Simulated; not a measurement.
Two isomers of C3H7NO: A = `COCC=N`, B = `CC1(N)CO1`.

Program: an electronic-structure code. Geometries: PBE0-D4/def2-TZVP. ΔE: electronic, gas phase. CCSD(T)/CBS is the MP2 limit (def2-TZVPP, def2-QZVPP) plus CCSD(T) − MP2 in def2-TZVPP, frozen cores. DFT in def2-TZVPP. B3LYP here is the variant with VWN-RPA as its local correlation; programs differ in this. Each species was taken in one conformer, which may not be the lowest.

A:

Z-matrix (Å, degrees):
```
C
O 1 1.406
H 1 1.099 2 111.2
H 1 1.090 2 107.2 3 -119.1
H 1 1.097 2 112.1 3 121.4
C 2 1.400 1 112.7 3 -60.3
C 6 1.506 2 112.8 1 -69.9
H 6 1.096 2 106.2 1 171.3
H 6 1.102 2 111.5 1 54.1
N 7 1.262 6 127.4 2 140.4
H 7 1.095 6 114.6 2 -40.8
H 10 1.023 7 110.6 6 -1.9
```

B:

```xyz
12

C    -1.0995   -0.6629   -0.5089
C     0.0444    0.0736    0.1201
N    -0.2833    1.3879    0.5229
C     1.4215   -0.2513   -0.2174
O     0.8563   -0.7244    1.0016
H    -1.9339   -0.7369    0.1947
H    -1.4489   -0.1359   -1.3982
H    -0.7959   -1.6729   -0.7815
H    -1.0800    1.3883    1.1479
H     0.4919    1.8356    0.9933
H     1.6363   -1.0130   -0.9645
H     2.1910    0.5118   -0.1098
```

Problem. Which isomer does CCSD(T)/CBS put lower? Give the gap. (Best estimate.)

Solution. The program gave: B, by 6.2 kcal/mol.

Problem. Give E(B) − E(A) in kcal/mol with CCSD/def2-TZVPP, r2SCAN-D4, MP2/def2-TZVPP, PBE-D4, B3LYP-D4, B2PLYP, CCSD(T)/def2-TZVPP. (Estimate.)

Solution. The calculation gave: CCSD/def2-TZVPP -5.1, r2SCAN-D4 -8.7, MP2/def2-TZVPP -8.9, PBE-D4 -8.5, B3LYP-D4 -3.8, B2PLYP -4.8, CCSD(T)/def2-TZVPP -5.3. None reverses the order clearly.

Largest T1 diagnostic: 0.012.

From PBE to PBE0 (25 % exact exchange), in def2-TZVPP and without D4, E(B) − E(A) moves by −1.1 kcal/mol. In def2-TZVPP, CCSD(T) changes the Hartree–Fock value by −5.0 kcal/mol (the triples alone add −0.3 kcal/mol) and MP2 changes it by −8.6 kcal/mol.

Wall times of runs on species here (12 atoms): PBE-D4/def2-TZVPP single point (2 runs), 2.4 to 3.1 s each; PBE0-D4/def2-TZVPP single point (2 runs), 2.4 to 3.4 s each; r2SCAN-D4/def2-TZVPP single point (2 runs), 4.4 to 5.5 s each; PBE0-D4/def2-TZVP relaxation (2 runs), 21 to 32 s each; PBE0-D4/def2-TZVP vibrational analysis, 2.6 min; CCSD(T)/def2-TZVPP single point (2 runs), 2.8 to 3.2 min each. They ran on 4 threads of Arm Neoverse V1. The hosts were shared, so the times are rough. The program was a development build.
